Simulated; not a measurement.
The molecule P2, closed-shell singlet (the spin of the measured ground state).

D_e counts from the fitted minimum to each atom's lowest state at the same level, without counterpoise. The singlet is restricted.

Frozen-core correlation. CBS: X⁻³ extrapolation of the correlation energy, Hartree–Fock from the larger set.

Codes used: the program with Gaussian orbitals. Values without a source in brackets are computed.

The comparison value is 490.3 kJ/mol (measured D0 [from 0 K enthalpies of formation in NIST CCCBDB] plus the zero-point energy at CCSD(T)/CBS(aug-cc-pV(T+d)Z, aug-cc-pV(Q+d)Z); spin–orbit terms not removed).

Q: Order these levels by the size of their error in the bond energy D_e, smallest first: BHLYP/def2-TZVPP, CCSD/def2-QZVPP, B97M-V/def2-TZVPP, PBE/def2-TZVPP, B3LYP/def2-TZVPP. Give each level's value less the comparison value.

A: B3LYP/def2-TZVPP (-6.1 kJ/mol), PBE/def2-TZVPP (18.7 kJ/mol), B97M-V/def2-TZVPP (25.1 kJ/mol), BHLYP/def2-TZVPP (-57.1 kJ/mol), CCSD/def2-QZVPP (-62.1 kJ/mol)

Doubts at one or more of the structures used: a restricted determinant that unrestricted orbitals would lower (CCSD/def2-QZVPP, CCSD(T)/CBS(aug-cc-pV(T+d)Z, aug-cc-pV(Q+d)Z)).
